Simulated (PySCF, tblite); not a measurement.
# C₄H₈: deprotonation

What do calculations give for the deprotonation of C₄H₈ (`C1CCC1`)?

Computed with tblite 0.8.0 and PySCF 2.14.0 and routines of our own; the level stands in each step. Atoms count from 0.

## 1. The system as given

12 atoms, charge 0, multiplicity 1; geometry from: start built from the parent or by distance geometry.

## 2. Geometry optimisation with GFN2-xTB

What the job is given:

```
{"job": {"kind": "relax", "xc": "GFN2-xTB", "basis": "xTB"}, "charge": 0, "multiplicity": 1}
C      0.307900     0.910100    -0.461400
C      0.999900    -0.313100     0.047300
C     -0.278200    -0.625200     0.798500
C     -0.972900     0.078400    -0.412000
H      0.201800     1.730500     0.285700
H      0.548100     1.175100    -1.495400
H      1.167200    -1.110700    -0.695300
H      1.884400    -0.090100     0.707800
H     -0.544400    -1.698600     0.868500
H     -0.389800    -0.033900     1.736600
H     -1.016500    -0.622500    -1.271900
H     -1.905000     0.598700    -0.160400
```

On the command line:

```
OMP_NUM_THREADS=1 python redox_run.py task.json out
```

This one command runs all jobs of the session in turn.

The log of the run:

```text
step      E/eV     max force
  0    -342.94716    2.696
  1    -343.14684    1.020
  2    -343.25305    0.825
  3    -343.33538    0.500
  4    -343.35889    0.456
  5    -343.38452    0.316
  6    -343.39377    0.233
  7    -343.40118    0.199
  8    -343.40601    0.169
  9    -343.41072    0.164
 10    -343.41570    0.200
 11    -343.42319    0.299
 12    -343.43445    0.370
 13    -343.45001    0.338
 14    -343.46488    0.283
 15    -343.47269    0.198
 16    -343.47753    0.203
 17    -343.48335    0.208
 18    -343.48817    0.200
 19    -343.49265    0.171
 20    -343.49677    0.124
 21    -343.50001    0.119
 22    -343.50229    0.110
 23    -343.50391    0.090
 24    -343.50515    0.082
 25    -343.50601    0.069
 26    -343.50675    0.081
 27    -343.50712    0.050
 28    -343.50748    0.036
 29    -343.50760    0.030
 30    -343.50768    0.021
 31    -343.50771    0.016
 32    -343.50774    0.015
 33    -343.50778    0.017
 34    -343.50780    0.011
 35    -343.50781    0.007
```

Along the way: (not every step is listed)

```tsv
step	energy from step 0 (eV)	largest force (eV/Å)
0	0.0000	2.6958
1	-0.1997	1.0200
2	-0.3059	0.8254
3	-0.3882	0.4998
4	-0.4117	0.4556
5	-0.4374	0.3161
6	-0.4466	0.2335
7	-0.4540	0.1993
8	-0.4588	0.1694
10	-0.4685	0.2000
12	-0.4873	0.3698
14	-0.5177	0.2832
16	-0.5304	0.2031
18	-0.5410	0.2003
20	-0.5496	0.1238
22	-0.5551	0.1096
24	-0.5580	0.0820
26	-0.5596	0.0811
28	-0.5603	0.0362
30	-0.5605	0.0208
31	-0.5605	0.0156
32	-0.5606	0.0153
33	-0.5606	0.0166
34	-0.5606	0.0114
35	-0.5607	0.0067
```

Distances of close pairs at the start and the end, largest changes first:

```tsv
bond	before (Å)	after (Å)	change (Å)
C0–C1	1.495	1.537	+0.042
C1–H7	1.126	1.088	-0.038
C0–H4	1.115	1.088	-0.027
C2–C3	1.563	1.536	-0.027
C2–H9	1.115	1.088	-0.026
C3–H10	1.110	1.088	-0.022
C1–C2	1.515	1.537	+0.022
C2–H8	1.108	1.088	-0.020
```

The final coordinates are the input of the step that follows.

## 3. Harmonic vibrations with GFN2-xTB

What the job is given:

```
{"job": {"kind": "ir", "xc": "GFN2-xTB", "basis": "xTB"}, "charge": 0, "multiplicity": 1}
C      0.300159     0.844050    -0.615507
C      1.041380    -0.234829     0.189281
C     -0.307229    -0.760992     0.704612
C     -1.033484     0.151200    -0.296030
H      0.381885     1.835518    -0.174717
H      0.558636     0.908690    -1.670428
H      1.565940    -0.951483    -0.439627
H      1.728056     0.131641     0.949892
H     -0.476810    -1.828580     0.580502
H     -0.500382    -0.495384     1.741892
H     -1.446668    -0.390583    -1.144465
H     -1.809087     0.789381     0.122540
```

The log of the run:

```text
mode    cm-1     km/mol
  1      86.5      0.00
  2     706.3      5.91
  3     791.6      0.36
  4     792.1      0.37
  5     830.0      1.44
  6     982.5      0.00
  7    1010.9      0.02
  8    1011.0      0.01
  9    1058.3      0.00
 10    1095.7      0.00
 11    1156.0      0.00
 12    1174.9      0.00
 13    1208.5      0.01
 14    1208.6      0.01
 15    1250.1      0.00
 16    1257.8      0.00
 17    1269.5      0.01
 18    1269.6      0.01
 19    1474.2      0.00
 20    1480.1      0.04
 21    1480.4      0.04
 22    1503.4      0.00
 23    2988.3      0.08
 24    3002.7     11.23
 25    3004.2     10.41
 26    3010.8      4.54
 27    3016.0     88.45
 28    3017.7     90.41
 29    3020.3      1.53
 30    3025.3    174.64
ZPE 288.201  H(298)-E 301.823  G(298)-E 222.243 kJ/mol  S 266.91 J/(mol K)
```

Which atoms move in the most intense modes:

```tsv
cm⁻¹	km/mol	atoms
706	5.9	C3 12 %, C2 12 %, C0 12 %, C1 12 %
3003	11.2	H7 30 %, H11 27 %, H10 18 %, H6 16 %
3004	10.4	H8 29 %, H5 27 %, H4 18 %, H9 17 %
3011	4.5	H7 22 %, H11 19 %, H5 17 %, H8 14 %
3016	88.5	H6 30 %, H10 28 %, H11 19 %, H7 17 %
3018	90.4	H4 32 %, H9 26 %, H5 20 %, H8 17 %
3020	1.5	H8 17 %, H10 15 %, H9 14 %, H5 14 %
3025	174.6	H9 21 %, H4 18 %, H10 17 %, H6 15 %
```

## 4. Optimising the geometry at PBE0-D3(BJ)/ma-def2-SVP

Settings changed since step 3:

```diff
@@ -1,2 +1,2 @@
-{"job": {"kind": "ir", "xc": "GFN2-xTB", "basis": "xTB"}, "charge": 0, "multiplicity": 1}
+{"job": {"xc": "PBE0", "basis": "ma-def2-SVP", "d3": "d3bj", "grid": 1, "kind": "geom"}, "charge": 0, "multiplicity": 1}
 C      0.300159     0.844050    -0.615507
```

The log of the run:

```text
step   0  E = -156.91322020  max force = 0.008385
step   1  E = -156.91447826  max force = 0.002074
step   2  E = -156.91476684  max force = 0.001065
step   3  E = -156.91434059  max force = 0.003516
step   4  E = -156.91505887  max force = 0.001586
step   5  E = -156.91507295  max force = 0.000332
optimisation converged
```

Wall time 20 s (1 thread of Arm Neoverse V1, shared host); peak memory 0.45 GiB.

Along the way: (the energy doesn't fall at every step)

```tsv
step	energy from step 0 (eV)	largest force component (eV/Å)
0	0.0000	0.4312
1	-0.0342	0.1066
2	-0.0421	0.0548
3	-0.0305	0.1808
4	-0.0500	0.0816
5	-0.0504	0.0171
```

Distances of close pairs at the start and the end, largest changes first:

```tsv
bond	before (Å)	after (Å)	change (Å)
C2–H9	1.088	1.102	+0.014
C0–H4	1.088	1.102	+0.014
C3–H10	1.088	1.102	+0.014
C1–H6	1.088	1.102	+0.013
C0–H5	1.088	1.101	+0.013
C2–H8	1.088	1.101	+0.013
C3–H11	1.088	1.101	+0.013
C1–H7	1.088	1.101	+0.013
```

The final coordinates are the input of the step that follows.

```tsv
at the end point	value
point group (found at 0.08 Å tolerance)	D2d
rotational constants (GHz, main isotopes)	10.744, 10.744, 6.381
dipole moment (D)	0.00
```

## 5. Harmonic vibrations (C4H8): PBE0-D3(BJ)/ma-def2-SVP

What the job is given:

```
{"job": {"xc": "PBE0", "basis": "ma-def2-SVP", "d3": "d3bj", "grid": 2, "kind": "hessian"}, "charge": 0, "multiplicity": 1}
C      0.297757     0.878725    -0.563597
C      1.037511    -0.277555     0.140196
C     -0.311187    -0.713714     0.748881
C     -1.022687     0.112642    -0.342231
H      0.333410     1.804389     0.032647
H      0.586526     1.125994    -1.597302
H      1.412629    -1.018002    -0.584163
H      1.859431    -0.024734     0.828315
H     -0.529180    -1.791699     0.807707
H     -0.462961    -0.278247     1.749386
H     -1.281507    -0.507739    -1.215050
H     -1.915654     0.690170    -0.055707
```

The log of the run:

```text
coarse grid: 9304 points
cycle   1  E = -156.8641974458  dE =  2.634e-01  |g| = 2.916e-01  |ddm| = 3.451e+00
cycle   2  E = -156.8549446962  dE =  9.253e-03  |g| = 3.605e-01  |ddm| = 7.529e-01
cycle   3  E = -156.8896621141  dE = -3.472e-02  |g| = 2.196e-02  |ddm| = 4.089e-01
cycle   4  E = -156.8897657406  dE = -1.036e-04  |g| = 4.010e-03  |ddm| = 5.233e-02
cycle   5  E = -156.8897697872  dE = -4.047e-06  |g| = 1.683e-04  |ddm| = 9.016e-03
final grid: 87808 points
cycle   6  E = -156.9150789719  dE = -1.850e-05  |g| = 7.050e-03  |ddm| = 3.813e-02
cycle   7  E = -156.9150710975  dE =  7.874e-06  |g| = 9.010e-03  |ddm| = 1.750e-02
cycle   8  E = -156.9150923508  dE = -2.125e-05  |g| = 2.282e-04  |ddm| = 1.024e-02
cycle   9  E = -156.9150923630  dE = -1.228e-08  |g| = 2.082e-05  |ddm| = 5.449e-04
cycle  10  E = -156.9150923631  dE = -1.108e-10  |g| = 7.173e-06  |ddm| = 6.891e-05
cycle  11  E = -156.9150923632  dE = -1.171e-11  |g| = 1.469e-06  |ddm| = 1.106e-05
converged SCF energy = -156.9150923632

mode    cm-1
  1     193.1
  2     632.1
  3     757.1
  4     757.1
  5     881.6
  6     940.4
  7     940.4
  8     965.9
  9     976.3
 10    1049.3
 11    1163.3
 12    1173.2
 13    1243.0
 14    1243.0
 15    1246.7
 16    1257.4
 17    1291.1
 18    1291.1
 19    1452.6
 20    1452.6
 21    1456.0
 22    1499.0
 23    3070.8
 24    3072.6
 25    3072.6
 26    3080.1
 27    3123.1
 28    3136.1
 29    3136.2
 30    3149.3
ZPE 291.309  H(298)-E 304.641  G(298)-E 226.099 kJ/mol  S 263.43 J/(mol K)
```

It took 2.9 min on 1 thread of Arm Neoverse V1, shared host; peak memory 1.6 GiB.

Zero-point energy 291.31 kJ/mol (xTB gave 288.20).

## 6. Single point (C4H8): wB97X-D3(BJ)/ma-def2-TZVP

Geometry: PBE0-D3(BJ)/ma-def2-SVP.

Settings changed since step 5:

```diff
@@ -1,2 +1,2 @@
-{"job": {"xc": "PBE0", "basis": "ma-def2-SVP", "d3": "d3bj", "grid": 2, "kind": "hessian"}, "charge": 0, "multiplicity": 1}
+{"job": {"kind": "sp", "xc": "wB97X", "basis": "ma-def2-TZVP", "d3": "d3bj", "grid": 2}, "charge": 0, "multiplicity": 1}
 C      0.297757     0.878725    -0.563597
```

The log of the run:

```text
coarse grid: 9304 points
cycle   1  E = -157.3634454631  dE =  5.242e-01  |g| = 1.775e-01  |ddm| = 2.295e+00
cycle   2  E = -157.3716540810  dE = -8.209e-03  |g| = 7.843e-02  |ddm| = 2.033e-01
cycle   3  E = -157.3729380642  dE = -1.284e-03  |g| = 3.704e-02  |ddm| = 7.881e-02
cycle   4  E = -157.3732781676  dE = -3.401e-04  |g| = 1.933e-03  |ddm| = 3.161e-02
cycle   5  E = -157.3732796727  dE = -1.505e-06  |g| = 3.776e-04  |ddm| = 4.848e-03
final grid: 87808 points
cycle   6  E = -157.3608850513  dE = -4.017e-05  |g| = 2.571e-03  |ddm| = 4.724e-02
cycle   7  E = -157.3608859957  dE = -9.444e-07  |g| = 1.803e-03  |ddm| = 4.486e-03
cycle   8  E = -157.3608867450  dE = -7.493e-07  |g| = 2.414e-04  |ddm| = 1.357e-03
cycle   9  E = -157.3608867645  dE = -1.950e-08  |g| = 3.045e-05  |ddm| = 4.592e-04
cycle  10  E = -157.3608867650  dE = -5.380e-10  |g| = 8.334e-06  |ddm| = 1.016e-04
converged SCF energy = -157.3608867650
```

Run time: 7.3 s. Hardware: 1 thread of Arm Neoverse V1, shared host; peak memory 0.62 GiB.

## 7. Optimising the geometry with GFN2-xTB

This step treats C₄H₇−, `[CH-]1CCC1`.

What the job is given:

```
{"job": {"kind": "relax", "xc": "GFN2-xTB", "basis": "xTB"}, "charge": -1, "multiplicity": 1}
C      0.314000     0.872600    -0.568900
C      1.026800    -0.268900     0.117200
C     -0.293700    -0.721300     0.752100
C     -1.025200     0.127300    -0.362800
H      0.583300     1.122200    -1.586000
H      1.401600    -1.019700    -0.592900
H      1.859900    -0.018900     0.817300
H     -0.517700    -1.782700     0.812700
H     -0.454000    -0.285100     1.748200
H     -1.290900    -0.510400    -1.209700
H     -1.922600     0.686200    -0.062600
```

The log of the run:

```text
step      E/eV     max force
  0    -331.59152    2.467
  1    -331.71932    1.364
  2    -331.76863    0.569
  3    -331.78522    0.344
  4    -331.79174    0.219
  5    -331.79654    0.198
  6    -331.79929    0.150
  7    -331.80103    0.145
  8    -331.80208    0.102
  9    -331.80270    0.073
 10    -331.80304    0.056
 11    -331.80323    0.032
 12    -331.80343    0.036
 13    -331.80367    0.051
 14    -331.80397    0.060
 15    -331.80427    0.052
 16    -331.80456    0.051
 17    -331.80482    0.051
 18    -331.80510    0.058
 19    -331.80542    0.069
 20    -331.80577    0.064
 21    -331.80611    0.051
 22    -331.80641    0.043
 23    -331.80669    0.053
 24    -331.80698    0.064
 25    -331.80730    0.053
 26    -331.80761    0.043
 27    -331.80786    0.040
 28    -331.80803    0.029
 29    -331.80812    0.025
 30    -331.80816    0.012
 31    -331.80817    0.008
```

The steps of the relaxation:

```tsv
step	energy from step 0 (eV)	largest force (eV/Å)
0	0.0000	2.4671
1	-0.1278	1.3636
2	-0.1771	0.5686
3	-0.1937	0.3444
4	-0.2002	0.2193
5	-0.2050	0.1975
6	-0.2078	0.1500
7	-0.2095	0.1454
8	-0.2106	0.1019
9	-0.2112	0.0731
10	-0.2115	0.0559
11	-0.2117	0.0320
12	-0.2119	0.0360
13	-0.2122	0.0514
14	-0.2124	0.0598
15	-0.2127	0.0517
16	-0.2130	0.0508
17	-0.2133	0.0512
18	-0.2136	0.0577
19	-0.2139	0.0693
20	-0.2142	0.0637
21	-0.2146	0.0510
22	-0.2149	0.0430
23	-0.2152	0.0534
24	-0.2155	0.0642
25	-0.2158	0.0532
26	-0.2161	0.0434
27	-0.2163	0.0396
28	-0.2165	0.0292
29	-0.2166	0.0252
30	-0.2166	0.0121
31	-0.2167	0.0078
```

Distances of close pairs at the start and the end, largest changes first:

```tsv
bond	before (Å)	after (Å)	change (Å)
C2–C3	1.581	1.529	-0.051
C0–H4	1.081	1.131	+0.049
C0–C1	1.511	1.553	+0.042
C3–H9	1.093	1.115	+0.022
C2–H7	1.086	1.103	+0.016
C1–H5	1.099	1.115	+0.016
C1–H6	1.117	1.106	-0.011
C3–H10	1.099	1.106	+0.007
```

The final coordinates are the input of the step that follows.

## 8. Infrared spectrum with GFN2-xTB

What the job is given:

```
{"job": {"kind": "ir", "xc": "GFN2-xTB", "basis": "xTB"}, "charge": -1, "multiplicity": 1}
C      0.302945     0.934914    -0.551614
C      1.048199    -0.248365     0.123888
C     -0.294446    -0.698294     0.700977
C     -1.017429     0.141654    -0.352650
H      0.568732     1.001226    -1.648774
H      1.488296    -1.041399    -0.525437
H      1.824151     0.003600     0.870627
H     -0.500287    -1.781673     0.708229
H     -0.456836    -0.317732     1.714848
H     -1.386200    -0.499021    -1.187913
H     -1.895598     0.706272     0.012327
```

The log of the run:

```text
mode    cm-1     km/mol
  1     179.9      4.51
  2     659.6     12.98
  3     737.6     13.88
  4     824.9      0.01
  5     858.9      0.45
  6     928.5      3.05
  7     976.3      0.77
  8     994.8     10.03
  9    1033.5     10.24
 10    1052.5      6.35
 11    1147.8      6.66
 12    1176.0      0.37
 13    1192.5      4.04
 14    1215.2      9.37
 15    1254.5     22.89
 16    1264.6      8.05
 17    1276.8     26.40
 18    1491.4     19.65
 19    1511.2    116.12
 20    1526.3     10.23
 21    2461.7    594.21
 22    2587.3    104.02
 23    2617.3    689.68
 24    2763.1    577.90
 25    2777.4     53.69
 26    2805.0    284.51
 27    2915.2    179.74
ZPE 240.628  H(298)-E 253.878  G(298)-E 172.157 kJ/mol  S 274.09 J/(mol K)
```

Which atoms move in the most intense modes:

```tsv
cm⁻¹	km/mol	atoms
1511	116.1	H6 23 %, H5 23 %, H10 23 %, H9 23 %
2462	594.2	H4 83 %
2587	104.0	H5 44 %, H9 44 %
2617	689.7	H9 37 %, H5 36 %
2763	577.9	H6 45 %, H10 44 %
2777	53.7	H10 42 %, H6 41 %
2805	284.5	H7 86 %
2915	179.7	H8 91 %
```

## 9. Geometry optimisation at PBE0-D3(BJ)/ma-def2-SVP

This step treats C₄H₇−, `[CH-]1CCC1`.

Settings changed since step 8:

```diff
@@ -1,2 +1,2 @@
-{"job": {"kind": "ir", "xc": "GFN2-xTB", "basis": "xTB"}, "charge": -1, "multiplicity": 1}
+{"job": {"xc": "PBE0", "basis": "ma-def2-SVP", "d3": "d3bj", "grid": 1, "kind": "geom"}, "charge": -1, "multiplicity": 1}
 C      0.302945     0.934914    -0.551614
```

The log of the run:

```text
step   0  E = -156.23462050  max force = 0.016928
step   1  E = -156.23785132  max force = 0.004305
step   2  E = -156.23783483  max force = 0.011955
step   3  E = -156.23846375  max force = 0.006808
step   4  E = -156.23866624  max force = 0.001130
step   5  E = -156.23869993  max force = 0.000138
step   6  E = -156.23869830  max force = 0.000063
optimisation converged
```

Run time: 22 s. Hardware: 1 thread of Arm Neoverse V1, shared host; peak memory 0.43 GiB.

Step by step:

```tsv
step	energy from step 0 (eV)	largest force component (eV/Å)
0	0.0000	0.8705
1	-0.0879	0.2214
2	-0.0875	0.6148
3	-0.1046	0.3501
4	-0.1101	0.0581
5	-0.1110	0.0071
6	-0.1110	0.0032
```

Distances of close pairs at the start and the end, largest changes first:

```tsv
bond	before (Å)	after (Å)	change (Å)
C0–C3	1.553	1.526	-0.027
C0–C1	1.553	1.526	-0.027
C0–H4	1.131	1.111	-0.020
C3–H9	1.115	1.133	+0.018
C1–H5	1.115	1.133	+0.018
C1–C2	1.529	1.542	+0.012
C2–C3	1.529	1.542	+0.012
C2–H8	1.095	1.103	+0.008
```

The next job starts from the end point, and lists it.

```tsv
at the end point	value
point group (found at 0.08 Å tolerance)	Cs
rotational constants (GHz, main isotopes)	11.660, 11.135, 6.716
```

## 10. Harmonic vibrations (C₄H₇−, [CH-]1CCC1, multiplicity 1): PBE0-D3(BJ)/ma-def2-SVP

What the job is given:

```
{"job": {"xc": "PBE0", "basis": "ma-def2-SVP", "d3": "d3bj", "grid": 2, "kind": "hessian"}, "charge": -1, "multiplicity": 1}
C      0.269072     0.966402    -0.378427
C      1.029513    -0.267391     0.097985
C     -0.303227    -0.757099     0.698407
C     -1.000149     0.120007    -0.360673
H      0.575848     1.442747    -1.333667
H      1.338895    -1.008862    -0.701493
H      1.902980    -0.168492     0.779524
H     -0.511335    -1.847694     0.698285
H     -0.455210    -0.352486     1.712816
H     -1.187500    -0.526620    -1.272509
H     -1.981648     0.572846    -0.098395
```

The log of the run:

```text
coarse grid: 8688 points
cycle   1  E = -156.0891280594  dE =  3.667e-01  |g| = 5.979e-01  |ddm| = 3.420e+00
cycle   2  E = -155.1124093350  dE =  9.767e-01  |g| = 1.557e+00  |ddm| = 1.850e+02
cycle   3  E = -156.1952330919  dE = -1.083e+00  |g| = 2.283e-01  |ddm| = 1.847e+02
cycle   4  E = -156.2098119511  dE = -1.458e-02  |g| = 1.027e-01  |ddm| = 1.192e+00
cycle   5  E = -156.2128097426  dE = -2.998e-03  |g| = 2.398e-02  |ddm| = 3.292e-01
cycle   6  E = -156.2129701359  dE = -1.604e-04  |g| = 3.561e-03  |ddm| = 7.772e-02
cycle   7  E = -156.2129729640  dE = -2.828e-06  |g| = 2.081e-03  |ddm| = 5.220e-02
final grid: 82440 points
cycle   8  E = -156.2387380117  dE = -1.369e-05  |g| = 6.981e-03  |ddm| = 8.202e-02
cycle   9  E = -156.2387167167  dE =  2.130e-05  |g| = 1.119e-02  |ddm| = 9.074e-02
cycle  10  E = -156.2387517923  dE = -3.508e-05  |g| = 8.762e-04  |ddm| = 5.181e-02
cycle  11  E = -156.2387519893  dE = -1.970e-07  |g| = 1.821e-04  |ddm| = 6.055e-03
cycle  12  E = -156.2387519995  dE = -1.016e-08  |g| = 3.263e-05  |ddm| = 1.892e-03
cycle  13  E = -156.2387520000  dE = -4.629e-10  |g| = 1.639e-05  |ddm| = 1.373e-03
cycle  14  E = -156.2387520000  dE = -8.930e-11  |g| = 3.060e-06  |ddm| = 3.472e-04
converged SCF energy = -156.2387520000

mode    cm-1
  1     298.4
  2     601.4
  3     674.5
  4     836.1
  5     895.0
  6     923.9
  7     933.6
  8     961.4
  9    1014.9
 10    1029.1
 11    1089.6
 12    1123.1
 13    1162.8
 14    1207.6
 15    1228.6
 16    1265.4
 17    1267.1
 18    1418.9
 19    1444.2
 20    1469.1
 21    2680.2
 22    2704.3
 23    2933.7
 24    2938.6
 25    2972.5
 26    2987.0
 27    3092.3
ZPE 246.151  H(298)-E 259.163  G(298)-E 178.310 kJ/mol  S 271.18 J/(mol K)
```

Run time: 2.3 min. Hardware: 1 thread of Arm Neoverse V1, shared host; peak memory 1.5 GiB.

Zero-point energy 246.15 kJ/mol (xTB gave 240.63).

## 11. Single point (C4H7−, [CH-]1CCC1, multiplicity 1): wB97X-D3(BJ)/ma-def2-TZVP

Geometry: PBE0-D3(BJ)/ma-def2-SVP.

Settings changed since step 10:

```diff
@@ -1,2 +1,2 @@
-{"job": {"xc": "PBE0", "basis": "ma-def2-SVP", "d3": "d3bj", "grid": 2, "kind": "hessian"}, "charge": -1, "multiplicity": 1}
+{"job": {"kind": "sp", "xc": "wB97X", "basis": "ma-def2-TZVP", "d3": "d3bj", "grid": 2}, "charge": -1, "multiplicity": 1}
 C      0.269072     0.966402    -0.378427
```

The log of the run:

```text
coarse grid: 8688 points
cycle   1  E = -156.6083175191  dE =  5.556e-01  |g| = 4.897e-01  |ddm| = 2.349e+00
cycle   2  E = -156.6099236185  dE = -1.606e-03  |g| = 5.470e-01  |ddm| = 8.764e+00
cycle   3  E = -156.6895473171  dE = -7.962e-02  |g| = 2.751e-02  |ddm| = 6.679e+00
cycle   4  E = -156.6900800099  dE = -5.327e-04  |g| = 9.245e-03  |ddm| = 5.629e-01
cycle   5  E = -156.6901807864  dE = -1.008e-04  |g| = 4.964e-03  |ddm| = 2.351e-01
cycle   6  E = -156.6902109345  dE = -3.015e-05  |g| = 2.434e-03  |ddm| = 8.249e-02
cycle   7  E = -156.6902240209  dE = -1.309e-05  |g| = 8.904e-04  |ddm| = 3.971e-02
cycle   8  E = -156.6902267206  dE = -2.700e-06  |g| = 2.479e-04  |ddm| = 2.614e-02
final grid: 82440 points
cycle   9  E = -156.6783740057  dE = -3.471e-05  |g| = 2.286e-03  |ddm| = 5.977e-02
cycle  10  E = -156.6783747258  dE = -7.200e-07  |g| = 1.937e-03  |ddm| = 2.028e-02
cycle  11  E = -156.6783756405  dE = -9.148e-07  |g| = 2.669e-04  |ddm| = 7.517e-03
cycle  12  E = -156.6783756867  dE = -4.618e-08  |g| = 1.104e-04  |ddm| = 5.334e-03
cycle  13  E = -156.6783756939  dE = -7.149e-09  |g| = 4.260e-05  |ddm| = 2.022e-03
converged SCF energy = -156.6783756939
```

Wall time 7.3 s (1 thread of Arm Neoverse V1, shared host); peak memory 0.61 GiB.

## 12. Single point (C4H7 radical): wB97X-D3(BJ)/ma-def2-TZVP

Geometry: PBE0-D3(BJ)/ma-def2-SVP, that of another charge or spin state.

Settings changed since step 11:

```diff
@@ -1,2 +1,2 @@
-{"job": {"kind": "sp", "xc": "wB97X", "basis": "ma-def2-TZVP", "d3": "d3bj", "grid": 2}, "charge": -1, "multiplicity": 1}
+{"job": {"kind": "sp", "xc": "wB97X", "basis": "ma-def2-TZVP", "d3": "d3bj", "grid": 2}, "charge": 0, "multiplicity": 2}
 C      0.269072     0.966402    -0.378427
```

The log of the run:

```text
final grid: 82440 points
cycle   1  E = -156.6346857366  dE = -3.180e-02  |g| = 2.592e-01  |ddm| = 1.253e+00
cycle   2  E = -156.6477919959  dE = -1.311e-02  |g| = 2.005e-01  |ddm| = 3.343e-01
cycle   3  E = -156.6681394714  dE = -2.035e-02  |g| = 1.053e-02  |ddm| = 1.844e-01
cycle   4  E = -156.6683544411  dE = -2.150e-04  |g| = 5.754e-03  |ddm| = 4.650e-02
cycle   5  E = -156.6683960423  dE = -4.160e-05  |g| = 2.059e-03  |ddm| = 1.592e-02
cycle   6  E = -156.6684039366  dE = -7.894e-06  |g| = 5.617e-04  |ddm| = 8.064e-03
cycle   7  E = -156.6684045131  dE = -5.764e-07  |g| = 1.613e-04  |ddm| = 2.641e-03
cycle   8  E = -156.6684045629  dE = -4.984e-08  |g| = 5.231e-05  |ddm| = 9.832e-04
cycle   9  E = -156.6684045680  dE = -5.026e-09  |g| = 1.871e-05  |ddm| = 2.391e-04
converged SCF energy = -156.6684045680
```

It took 14 s on 1 thread of Arm Neoverse V1, shared host; peak memory 0.69 GiB.

(Continued in part 2 of 2.)
